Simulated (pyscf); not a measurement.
**Hydrogen abstraction: HI (SMILES I) + Cl• (SMILES [Cl]) → I• (SMILES [I]) + HCl (SMILES Cl)**

Gas phase, doublet surface, charge 0. Bonds broken: I1–H2. Bonds formed: H2–Cl3. Single points on ωB97X-D3(BJ)/def2-SVP structures (PySCF, gas phase). Correlated levels are frozen-core, on RHF or UHF. ΔMP2 is the change of the MP2 total energy from the triple- to the quadruple-zeta basis.

Transition state (Å):

```xyz
3

I      0.8981    -0.0642    -1.2778
H      1.3861     0.4190     0.2323
Cl     0.4756    -0.4287     1.6954
```

One imaginary mode, 708i cm⁻¹; descent along it reached the two sides named, in the forms told below.

```json
[
 {"bond": "I1–H2", "change": "breaks", "reactant side (Å)": "1.612", "saddle": "1.659", "product side": "3.5"},
 {"bond": "H2–Cl3", "change": "forms", "reactant side (Å)": "3.2", "saddle": "1.921", "product side": "1.285"}
]
```

Electronic energies relative to the separated reactants (kcal/mol):

| level | barrier | reaction energy | reverse barrier |
|---|---|---|---|
| ωB97X-D3(BJ)/def2-TZVP | -3.8 | -26.8 | 22.9 |
| PBE/def2-TZVP | -14.1 | -26.7 | 12.6 |
| r²SCAN/def2-TZVP | -10.5 | -26.9 | 16.3 |
| B3LYP-D3(BJ)/def2-TZVP | -8.2 | -25.8 | 17.6 |
| PBE0-D3(BJ)/def2-TZVP | -8.2 | -26.6 | 18.4 |
| M06-2X/def2-TZVP | -3.7 | -33.5 | 29.8 |
| ωB97M-D3(BJ)/def2-TZVP | -2.6 | -29.1 | 26.5 |
| HF/def2-TZVP | 13.9 | -23.7 | 37.6 |
| MP2/def2-QZVPP | -0.8 | -27.2 | 26.3 |
| CCSD/def2-TZVPP | 2.6 | -25.6 | 28.3 |
| CCSD(T)/def2-TZVPP | 0.3 | -25.5 | 25.8 |
| CCSD(T)/def2-TZVPP + ΔMP2(QZVPP) | -1.3 | -25.8 | 24.5 |

With CCSD(T)/def2-TZVPP + ΔMP2(QZVPP) energies and thermal terms (ideal gas, 1 atm, RRHO with modes under 100 cm⁻¹ raised to 100, one conformer, R ln 2 for rigid chiral ones), in kcal/mol:

```tsv
T (K)	ΔH‡	ΔG‡	ΔH	ΔG
298	-2.5	3.3	-24.8	-24.6
600	-3.1	9.4	-24.8	-24.3
900	-3.6	15.7	-24.9	-24.0
1200	-4.1	22.2	-25.0	-23.7
```

On the reactant side the descent ends in what is likely a three-electron adduct, which functionals tend to overbind, 10.7 kcal/mol under the separated species and 6.8 kcal/mol under the saddle at ωB97X-D3(BJ)/def2-TZVP. At ωB97X-D3(BJ), r²SCAN, B3LYP-D3(BJ), PBE0-D3(BJ), M06-2X, ωB97M-D3(BJ), MP2 and CCSD(T) + ΔMP2 (not at CCSD(T)/def2-TZVPP alone) the saddle lies under the separated reactants, which points to a path from their complex (located at ωB97X-D3(BJ) alone). At PBE, too, this geometry lies under the reactants. The other levels' values are single points on the ωB97X-D3(BJ) saddle, and their own saddles were not sought, so these need not be their own barriers. The angle at the transferred H is 115°, so the saddle is strongly bent; no other saddle is compared here. The CCSD(T) − MP2 part came from the unnamed code, without density fitting, on the same reference. The frozen core leaves the outer d or s,p core shells of the metals and heavy elements correlated in the MP2 and CC values, and def2-TZVPP describes them poorly, which can shift differences by a few kcal/mol. Left out: orbital degeneracy and the spin-orbit lowering of Cl, I, which is large for Br, Se, Te and I. Elements past Kr carry the def2 core potentials, without spin-orbit coupling.
